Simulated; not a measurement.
# Nudged elastic band run: FH6NSi

input.yaml

```yaml
crystal:
  periodic: [false, false, false]
  atoms:
    - { symbol: Si, position_ang: [-0.159781, 0.554369, 0.050743] }
    - { symbol: "N", position_ang: [-0.180864, 0.296068, 1.754756] }
    - { symbol: H, position_ang: [0.135435, -0.594061, 2.139935] }
    - { symbol: H, position_ang: [0.024598, 1.06442, 2.393531] }
    - { symbol: F, position_ang: [1.313316, 0.762403, -0.621687] }
    - { symbol: H, position_ang: [-0.934566, 1.807337, -0.206566] }
    - { symbol: H, position_ang: [-0.75694, -0.664373, -0.576791] }
    - { symbol: H, position_ang: [0.915851, -3.097546, 1.758081] }
    - { symbol: H, position_ang: [1.414752, -2.630816, 1.444201] }
basis:
  gaussian: { orbitals: "6-31G*" }
hamiltonian:
  xc: pbe
neb:
  order_check: false
  images: 5
  f_tol: 0.05
  max_iterations: 60
  final_atoms:
    - { symbol: Si, position_ang: [0.49214371, 0.0021148, -0.16913571] }
    - { symbol: "N", position_ang: [-0.1363579, -0.59449686, 2.11568796] }
    - { symbol: H, position_ang: [-1.11606753, -0.36384828, 2.31792474] }
    - { symbol: H, position_ang: [0.43404806, -0.10238782, 2.81309121] }
    - { symbol: F, position_ang: [0.91467304, 0.40548607, -1.70964345] }
    - { symbol: H, position_ang: [0.09243109, 1.31517699, 0.43811324] }
    - { symbol: H, position_ang: [-0.63395156, -0.97167525, -0.35978145] }
    - { symbol: H, position_ang: [1.74970982, -0.59373435, 0.3932579] }
    - { symbol: H, position_ang: [-0.02482774, -1.59883431, 2.29668856] }
  initial_path:
    images:
      - { positions_ang: [[-0.159781, 0.554369, 0.050743], [-0.180864, 0.296068, 1.754756], [0.135435, -0.594061, 2.139935], [0.024598, 1.06442, 2.393531], [1.313316, 0.762403, -0.621687], [-0.934566, 1.807337, -0.206566], [-0.75694, -0.664373, -0.576791], [0.915851, -3.097546, 1.758081], [1.414752, -2.630816, 1.444201]] }
      - { positions_ang: [[-0.11053147, 0.38459889, 0.03978108], [-0.11751553, 0.17411568, 1.8980747], [-0.19617569, -0.52248347, 2.32914956], [0.31243946, 0.77082993, 2.50245707], [1.36955039, 0.53866425, -0.58932247], [-0.86244204, 1.62226823, -0.27042994], [-0.734833, -0.81863395, -0.55937224], [0.9199108, -2.52038618, 1.33527634], [1.19139807, -2.13117237, 1.45058889]] }
      - { positions_ang: [[-0.06128193, 0.21482879, 0.02881916], [-0.05416707, 0.05216336, 2.04139341], [-0.52778638, -0.45090595, 2.51836412], [0.60028092, 0.47723986, 2.61138313], [1.42578478, 0.3149255, -0.55695793], [-0.79031807, 1.43719945, -0.33429387], [-0.71272599, -0.97289489, -0.54195348], [0.92397061, -1.94322637, 0.91247167], [0.96804414, -1.63152874, 1.45697679]] }
      - { positions_ang: [[-0.0120324, 0.04505868, 0.01785725], [0.0091814, -0.06978897, 2.18471211], [-0.85939707, -0.37932842, 2.70757868], [0.88812238, 0.1836498, 2.7203092], [1.48201917, 0.09118675, -0.5245934], [-0.71819411, 1.25213068, -0.39815781], [-0.69061899, -1.12715584, -0.52453472], [0.92803041, -1.36606655, 0.48966701], [0.74469021, -1.13188511, 1.46336468]] }
      - { positions_ang: [[0.1560263, 0.03074405, -0.04447374], [-0.0393317, -0.2446916, 2.16170406], [-0.94495389, -0.37416838, 2.57769403], [0.73676427, 0.08830393, 2.75123654], [1.2929038, 0.19595319, -0.91961008], [-0.44798571, 1.27314612, -0.11940079], [-0.67172985, -1.07532898, -0.46961696], [1.20192355, -1.10862249, 0.45753064], [0.48818423, -1.28753485, 1.74113931]] }
      - { positions_ang: [[0.32408501, 0.01642942, -0.10680472], [-0.0878448, -0.41959423, 2.13869601], [-1.03051071, -0.36900833, 2.44780939], [0.58540617, -0.00704195, 2.78216387], [1.10378842, 0.30071963, -1.31462677], [-0.17777731, 1.29416155, 0.15935622], [-0.6528407, -1.02350211, -0.41469921], [1.47581668, -0.85117842, 0.42539427], [0.23167824, -1.44318458, 2.01891393]] }
      - { positions_ang: [[0.49214371, 0.0021148, -0.16913571], [-0.1363579, -0.59449686, 2.11568796], [-1.11606753, -0.36384828, 2.31792474], [0.43404806, -0.10238782, 2.81309121], [0.91467304, 0.40548607, -1.70964345], [0.09243109, 1.31517699, 0.43811324], [-0.63395156, -0.97167525, -0.35978145], [1.74970982, -0.59373435, 0.3932579], [-0.02482774, -1.59883431, 2.29668856]] }
```

Launched with:

```bash
$ dft run input.yaml --threads 1 --pin off --max-ram 2048MiB --backend cpu --events-out ev --progress --plain --runs-dir out
```

Output, in part (warnings, iteration lines, the closing report on the highest movable image, with atoms numbered from 0):

```
NEB end point (image 0): max|allowed force component| = 1.615e-2 eV/Å (the criterion of neb.relax_end_points is 1.000e-2)
NEB end point (image 6): max|allowed force component| = 3.405e-3 eV/Å (the criterion of neb.relax_end_points is 1.000e-2)
NEB iter   1: max|band force component| = 2.138e1 eV/Å  barrier→ = 4.1957 eV  barrier← = 4.0374 eV  Δτ_max = 0.2000 Å  (172 SCF iters)
NEB iter   2: max|band force component| = 3.906e0 eV/Å  barrier→ = 2.0486 eV  barrier← = 1.8903 eV  Δτ_max = 0.2000 Å  (149 SCF iters)
NEB iter   3: max|band force component| = 2.766e0 eV/Å  barrier→ = 1.6826 eV  barrier← = 1.5243 eV  Δτ_max = 0.1978 Å  (136 SCF iters)
NEB iter   4: max|band force component| = 1.464e0 eV/Å  barrier→ = 1.5504 eV  barrier← = 1.3920 eV  Δτ_max = 0.2000 Å  (141 SCF iters)
NEB iter   5: max|band force component| = 5.596e0 eV/Å  barrier→ = 1.4832 eV  barrier← = 1.3249 eV  Δτ_max = 0.1000 Å  (135 SCF iters)
NEB iter   6: max|band force component| = 7.018e-1 eV/Å  barrier→ = 1.3778 eV  barrier← = 1.2194 eV  CI = image 4  Δτ_max = 0.1989 Å  (136 SCF iters)
NEB iter   7: max|band force component| = 1.491e0 eV/Å  barrier→ = 1.8156 eV  barrier← = 1.6573 eV  CI = image 4  Δτ_max = 0.2000 Å  (140 SCF iters)
NEB iter   8: max|band force component| = 8.650e-1 eV/Å  barrier→ = 2.1171 eV  barrier← = 1.9587 eV  CI = image 4  Δτ_max = 0.2000 Å  (140 SCF iters)
NEB iter   9: max|band force component| = 5.411e-1 eV/Å  barrier→ = 2.0540 eV  barrier← = 1.8956 eV  CI = image 4  Δτ_max = 0.1059 Å  (132 SCF iters)
NEB iter  10: max|band force component| = 4.819e-1 eV/Å  barrier→ = 2.0668 eV  barrier← = 1.9085 eV  CI = image 4  Δτ_max = 0.0798 Å  (131 SCF iters)
NEB iter  11: max|band force component| = 3.375e-1 eV/Å  barrier→ = 2.0596 eV  barrier← = 1.9012 eV  CI = image 4  Δτ_max = 0.1020 Å  (134 SCF iters)
NEB iter  12: max|band force component| = 1.598e-1 eV/Å  barrier→ = 2.0517 eV  barrier← = 1.8934 eV  CI = image 4  Δτ_max = 0.0416 Å  (128 SCF iters)
NEB iter  13: max|band force component| = 1.561e-1 eV/Å  barrier→ = 2.0484 eV  barrier← = 1.8901 eV  CI = image 4  Δτ_max = 0.0493 Å  (137 SCF iters)
NEB iter  14: max|band force component| = 8.151e-2 eV/Å  barrier→ = 2.0465 eV  barrier← = 1.8882 eV  CI = image 4  Δτ_max = 0.0725 Å  (135 SCF iters)
NEB iter  15: max|band force component| = 6.049e-2 eV/Å  barrier→ = 2.0457 eV  barrier← = 1.8873 eV  CI = image 4  Δτ_max = 0.1466 Å  (138 SCF iters)
NEB iter  16: max|band force component| = 3.755e-1 eV/Å  barrier→ = 2.0453 eV  barrier← = 1.8870 eV  CI = image 4  Δτ_max = 0.0748 Å  (137 SCF iters)
NEB iter  17: max|band force component| = 1.487e-1 eV/Å  barrier→ = 2.0452 eV  barrier← = 1.8868 eV  CI = image 4  Δτ_max = 0.1059 Å  (131 SCF iters)
NEB iter  18: max|band force component| = 1.669e-1 eV/Å  barrier→ = 2.0451 eV  barrier← = 1.8868 eV  CI = image 4  Δτ_max = 0.0528 Å  (124 SCF iters)
NEB iter  19: max|band force component| = 1.147e-1 eV/Å  barrier→ = 2.0451 eV  barrier← = 1.8868 eV  CI = image 4  Δτ_max = 0.0528 Å  (126 SCF iters)
NEB iter  20: max|band force component| = 7.694e-2 eV/Å  barrier→ = 2.0451 eV  barrier← = 1.8868 eV  CI = image 4  Δτ_max = 0.0527 Å  (125 SCF iters)
NEB iter  21: max|band force component| = 2.631e-2 eV/Å  barrier→ = 2.0451 eV  barrier← = 1.8868 eV  CI = image 4  Δτ_max = 0.0000 Å  (251 SCF iters)
Total energy: -12172.07767455 eV, -447.3156040090 hartree
Atom 0 at     0.127869    -0.061368     0.110590 Å, force     0.008687     0.005453     0.000514 eV/Å
Atom 1 at     0.021230    -0.285606     2.005581 Å, force    -0.006143    -0.003779    -0.001212 eV/Å
Atom 2 at    -0.888438    -0.171878     2.479987 Å, force     0.000336     0.001591     0.000374 eV/Å
Atom 3 at     0.732622     0.250203     2.520045 Å, force     0.000032    -0.000278    -0.000188 eV/Å
Atom 4 at     1.473611     0.445800    -0.666684 Å, force    -0.004214     0.001638    -0.001956 eV/Å
Atom 5 at    -0.671295     1.223079     0.033110 Å, force    -0.000756     0.000178    -0.000811 eV/Å
Atom 6 at    -0.777012    -1.085408    -0.499908 Å, force     0.001510    -0.001161    -0.000659 eV/Å
Atom 7 at     1.133066    -1.523628     0.595720 Å, force    -0.007349    -0.004338    -0.001319 eV/Å
Atom 8 at     0.620147    -1.293393     1.557762 Å, force     0.007897     0.000697     0.005257 eV/Å
Dipole moment:    -0.317571     0.081995     0.724858 e Å
```

The forces met the threshold. Neighbouring images differ by up to 1.7 eV, so the band resolves the path poorly. A vibrational analysis at the climbing image gives one clearly imaginary mode, 1367i cm⁻¹: a first-order saddle point. The orbitals stay closed-shell, which can raise the energy where a bond breaks towards radicals; this wasn't checked here.

Final band (atoms are numbered from 1 in the order of the input):

```tsv
image	path coordinate (Å)	energy (kcal/mol)	Si1–N2 (Å)	H8–H9 (Å)	Si1–H8 (Å)
0	0.00	0.0	1.72	0.75	4.17
1	1.25	0.0	1.72	0.75	4.27
2	2.49	1.0	1.72	0.75	3.55
3	3.73	8.1	1.74	0.76	2.87
4	4.97	47.2	1.91	1.11	1.84
5	6.18	15.1	2.22	2.02	1.53
6	7.38	3.7	2.44	2.79	1.50
```

Run time: 2.5 min on 1 thread of Arm Neoverse V2, on a shared host, peak memory 0.11 GiB.
